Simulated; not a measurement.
Born–Oppenheimer molecular dynamics of FH$_{5}$SSi (8 atoms, charge 0, multiplicity 1). It starts at the highest image of a converged band. Of that band: Neighbouring images differ by up to 2.3 eV, so the band resolves the path poorly. A vibrational analysis at the climbing image gives one clearly imaginary mode, 1234i cm⁻¹: a first-order saddle point.

Theory: RKS BLYP/6-31G*.

```
ensemble                      : NVE (velocity Verlet)
time step                     : 0.5 fs
steps asked                   : 200
starting velocities drawn for : 100 K
seed                          : 10283
```

Frames 0.5 fs apart, positions in Å.

Velocities at 10.0 fs (Å/ps):

```
Si 1.97 1.38 0.49
H -8.42 -7.40 -10.62
H 11.60 -0.98 -13.49
H -0.74 -0.53 -0.87
F -3.05 -0.31 2.66
S 0.87 -0.27 -0.61
H -0.32 -1.13 -8.89
H -27.28 -13.92 -10.55
```

```xyz
8
Properties=species:S:1:pos:R:3 time_fs=10.0 energy_less_start_eV=-0.037 T=148
Si -0.151 -0.037 -0.138
H -0.112 0.156 1.526
H 1.212 -0.700 0.070
H -0.062 1.394 -0.498
F -0.696 -1.001 -1.366
S -2.588 0.077 0.685
H -2.758 -1.246 0.990
H -1.290 0.232 1.540
8
Properties=species:S:1:pos:R:3 time_fs=10.5 energy_less_start_eV=-0.054 T=170
Si -0.150 -0.036 -0.137
H -0.116 0.152 1.520
H 1.218 -0.700 0.062
H -0.063 1.394 -0.499
F -0.697 -1.001 -1.365
S -2.588 0.077 0.684
H -2.758 -1.247 0.986
H -1.305 0.225 1.534
8
Properties=species:S:1:pos:R:3 time_fs=11.0 energy_less_start_eV=-0.074 T=196
Si -0.149 -0.036 -0.137
H -0.121 0.149 1.514
H 1.222 -0.700 0.055
H -0.064 1.394 -0.499
F -0.699 -1.001 -1.364
S -2.588 0.077 0.684
H -2.758 -1.247 0.981
H -1.321 0.218 1.528
8
Properties=species:S:1:pos:R:3 time_fs=11.5 energy_less_start_eV=-0.099 T=228
Si -0.148 -0.035 -0.137
H -0.125 0.145 1.506
H 1.226 -0.699 0.046
H -0.066 1.395 -0.500
F -0.701 -1.001 -1.362
S -2.587 0.077 0.684
H -2.757 -1.247 0.977
H -1.339 0.210 1.522
8
Properties=species:S:1:pos:R:3 time_fs=12.0 energy_less_start_eV=-0.127 T=264
Si -0.146 -0.035 -0.136
H -0.128 0.141 1.497
H 1.229 -0.698 0.036
H -0.067 1.396 -0.502
F -0.702 -1.001 -1.361
S -2.587 0.077 0.684
H -2.757 -1.246 0.972
H -1.359 0.202 1.515
8
Properties=species:S:1:pos:R:3 time_fs=12.5 energy_less_start_eV=-0.159 T=305
Si -0.145 -0.034 -0.136
H -0.132 0.136 1.488
H 1.231 -0.696 0.026
H -0.070 1.398 -0.503
F -0.704 -1.001 -1.359
S -2.587 0.077 0.684
H -2.756 -1.246 0.968
H -1.381 0.193 1.508
8
Properties=species:S:1:pos:R:3 time_fs=13.0 energy_less_start_eV=-0.193 T=348
Si -0.143 -0.034 -0.136
H -0.134 0.131 1.477
H 1.233 -0.693 0.015
H -0.072 1.399 -0.505
F -0.705 -1.001 -1.357
S -2.586 0.077 0.683
H -2.755 -1.246 0.963
H -1.406 0.185 1.501
8
Properties=species:S:1:pos:R:3 time_fs=13.5 energy_less_start_eV=-0.227 T=392
Si -0.141 -0.034 -0.135
H -0.136 0.126 1.465
H 1.234 -0.690 0.003
H -0.076 1.401 -0.507
F -0.707 -1.001 -1.356
S -2.586 0.077 0.683
H -2.754 -1.245 0.959
H -1.432 0.177 1.494
8
Properties=species:S:1:pos:R:3 time_fs=14.0 energy_less_start_eV=-0.259 T=433
Si -0.139 -0.034 -0.135
H -0.137 0.121 1.452
H 1.234 -0.686 -0.010
H -0.079 1.404 -0.510
F -0.708 -1.001 -1.354
S -2.586 0.077 0.683
H -2.753 -1.245 0.954
H -1.460 0.168 1.488
8
Properties=species:S:1:pos:R:3 time_fs=14.5 energy_less_start_eV=-0.286 T=467
Si -0.137 -0.033 -0.135
H -0.137 0.115 1.438
H 1.234 -0.682 -0.024
H -0.084 1.406 -0.513
F -0.710 -1.000 -1.352
S -2.586 0.077 0.683
H -2.753 -1.244 0.950
H -1.489 0.160 1.484
8
Properties=species:S:1:pos:R:3 time_fs=15.0 energy_less_start_eV=-0.305 T=492
Si -0.134 -0.033 -0.134
H -0.137 0.108 1.423
H 1.234 -0.677 -0.038
H -0.088 1.409 -0.516
F -0.711 -1.000 -1.350
S -2.586 0.077 0.683
H -2.752 -1.245 0.945
H -1.518 0.153 1.481
8
Properties=species:S:1:pos:R:3 time_fs=15.5 energy_less_start_eV=-0.316 T=507
Si -0.132 -0.033 -0.134
H -0.135 0.101 1.408
H 1.234 -0.671 -0.054
H -0.093 1.411 -0.519
F -0.713 -1.000 -1.348
S -2.587 0.077 0.683
H -2.751 -1.245 0.940
H -1.548 0.145 1.482
```

Of the whole run (100 fs, mean temperature of the second half 2394 K): The conserved energy stayed within 0.15 meV per atom of its start (net change -0.1 meV per atom), so the integration is sound. The kinetic energy rose, since the run started high on the potential surface and went downhill. It ends in pieces (FH3Si + H2S), so much of that is their flight and rotation, not heat. A run of 0.1 ps of so small a system gives no equilibrium averages. The orbitals stay closed-shell, which can raise the energy where a bond breaks towards radicals; this wasn't checked here.

Time of the run: 5.7 min on 1 thread of Arm Neoverse V1 (shared host), peak memory 0.1 GiB.
